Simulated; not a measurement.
**C4H8Cl2 (1,2-dichlorobutane): BHLYP-D3(BJ)/pc-2 (start density atoms)**

What is the vertical electron affinity of C4H8Cl2 (1,2-dichlorobutane) at BHLYP-D3(BJ)/pc-2 (start density atoms)? 

The calculation is run with an electronic-structure code.

7 further runs of the same task are left out: 2 for a known fault of the program, 2 that didn't finish, 3 set aside as unsound or not needed. Runs told in other sessions of the task aren't counted.

### Step 1. The molecule

The species is C4H8Cl2 (14 atoms), meant as a singlet with charge 0. As SMILES, `CCC(Cl)CCl`. Geometry: relaxed at PBE0-D4/def2-TZVP. This is one conformer, not always the lowest.

Bond lengths: C1–C2 1.517 Å, C2–C3 1.513 Å, C3–Cl4 1.800 Å, C3–C5 1.514 Å, C5–Cl6 1.784 Å, C1–H7 1.091 Å, C1–H8 1.093 Å, C1–H9 1.091 Å, C2–H10 1.095 Å, C2–H11 1.095 Å, C3–H12 1.092 Å, C5–H13 1.088 Å, C5–H14 1.090 Å. Some angles: C1–C2–C3 113.9°, C2–C3–Cl4 110.5°, C2–C3–C5 114.2°, Cl4–C3–C5 105.9°, C3–C5–Cl6 110.8°, C1–C2–H10 110.6°, C1–C2–H11 109.9°, C3–C2–H10 108.5°, C3–C2–H11 106.8°, C2–C1–H7 110.7°.

### Step 2. The energy at BHLYP-D3(BJ)/pc-2 (start density atoms)

File run.yaml:

```yaml
crystal:
  periodic: [false, false, false]
  atoms:
    - {symbol: C, position_ang: [-1.929300, 0.107450, 0.342320]}
    - {symbol: C, position_ang: [-0.522780, 0.571810, 0.016290]}
    - {symbol: C, position_ang: [0.485400, -0.551970, -0.082940]}
    - {symbol: Cl, position_ang: [0.100560, -1.621490, -1.478900]}
    - {symbol: C, position_ang: [1.911460, -0.090770, -0.295280]}
    - {symbol: Cl, position_ang: [2.519050, 0.775150, 1.141160]}
    - {symbol: H, position_ang: [-2.605720, 0.959520, 0.429820]}
    - {symbol: H, position_ang: [-1.953380, -0.434840, 1.291410]}
    - {symbol: H, position_ang: [-2.318500, -0.554400, -0.433290]}
    - {symbol: H, position_ang: [-0.510490, 1.133660, -0.923430]}
    - {symbol: H, position_ang: [-0.163860, 1.250510, 0.796450]}
    - {symbol: H, position_ang: [0.435480, -1.196100, 0.797050]}
    - {symbol: H, position_ang: [2.572600, -0.938890, -0.457600]}
    - {symbol: H, position_ang: [1.979500, 0.590360, -1.143080]}
basis:
  gaussian:
    orbitals: pc-2.json
hamiltonian:
  xc: {name: BHLYP}
  dispersion: d3bj
```

The basis set pc-2 is read from a file made from the Basis Set Exchange's data (not shown).

The run is started by

```bash
$ dft run run.yaml --threads 4 --pin off --max-ram 12180MiB --events-out events.jsonl --progress --plain --runs-dir runs
```

Standard output:

```text
Warning: RAYON_NUM_THREADS=4 ignored (pool sized by the plan → 4); use --threads N
Functional definition: BHLYP
  name "BHLYP"
  parameter a = 0.5
  exchange = (1 - a)*b88_x + a*exact_x
  correlation = lyp_c
1736 factors; their error is unknown
mean field evaluation 1: about -29317.7571 eV, gradient 5.3e1 eV
mean field evaluation 2: about -29318.4978 eV, gradient 4.9e1 eV
mean field evaluation 4: about -29324.3303 eV, gradient 2.5e0 eV
mean field evaluation 8: about -29324.4316 eV, gradient 5.3e-2 eV
mean field -29324.43165034 eV, -1077.6529863363 hartree, gradient 7.1e-5 eV, S^2 0.000000; 0 other end points of the search recorded, 0 dependent functions left out
reference -29324.43186662 eV, -1077.6529942843 hartree; 33, 33 occupied and 267, 267 virtual orbitals, 1736 factors
Total energy: -29324.92085679 eV, -1077.6709643419 hartree
```

It took 4.2 s on 4 threads of Arm Neoverse V1, shared host; peak memory 0.77 GiB.

### Step 3. The doublet anion

Edit run.yaml of step 2 so:

```diff
@@ -20,2 +20,5 @@
     orbitals: pc-2.json
+magnetization:
+  spin_polarized: true
+  initial_magnetization: 1
 hamiltonian:
@@ -23 +26,2 @@
   dispersion: d3bj
+total_charge: -1
```

The basis set pc-2 is read from a file made from the Basis Set Exchange's data (not shown).

The run is started by

```bash
$ dft run run.yaml --threads 4 --pin off --max-ram 12180MiB --events-out events.jsonl --progress --plain --runs-dir runs
```

Standard output:

```text
Warning: RAYON_NUM_THREADS=4 ignored (pool sized by the plan → 4); use --threads N
[... 5 set-up lines as earlier in the session ...]
1736 factors; their error is unknown
mean field evaluation 1: about -29317.6912 eV, gradient 2.9e1 eV
mean field evaluation 2: about -29318.7657 eV, gradient 2.6e1 eV
mean field evaluation 4: about -29322.0811 eV, gradient 1.6e0 eV
mean field evaluation 8: about -29322.1122 eV, gradient 2.8e-1 eV
mean field evaluation 16: about -29322.1973 eV, gradient 8.8e-1 eV
mean field evaluation 32: about -29322.2779 eV, gradient 9.9e-1 eV
mean field -29322.29052195 eV, -1077.5743013194 hartree, gradient 9.8e-6 eV, S^2 0.750937; 6 other end points of the search recorded, 0 dependent functions left out
reference -29322.29072607 eV, -1077.5743088206 hartree; 34, 33 occupied and 266, 267 virtual orbitals, 1736 factors
Total energy: -29322.77971625 eV, -1077.5922788782 hartree
```

Wall time 46 s (4 threads of Arm Neoverse V1, shared host); peak memory 1.9 GiB.

### Step 4. Outcome

Level: BHLYP-D3(BJ)/pc-2 (start density atoms).

```
                                         quantity           value
                    singlet C4H8Cl2: total energy  -1077.67096 Eh
               singlet C4H8Cl2: dispersion energy   -47.18 kJ/mol
                      doublet anion: total energy  -1077.59228 Eh
                 doublet anion: dispersion energy   -47.18 kJ/mol
                              doublet anion: ⟨S²⟩           0.751
vertical electron affinity (to the doublet anion)       -2.141 eV
```

**Reading.** The anion lies 2.14 eV (49 kcal/mol) above the neutral: the electron isn't bound at this level, and such a value depends on the basis. Without diffuse functions anions come out too high.
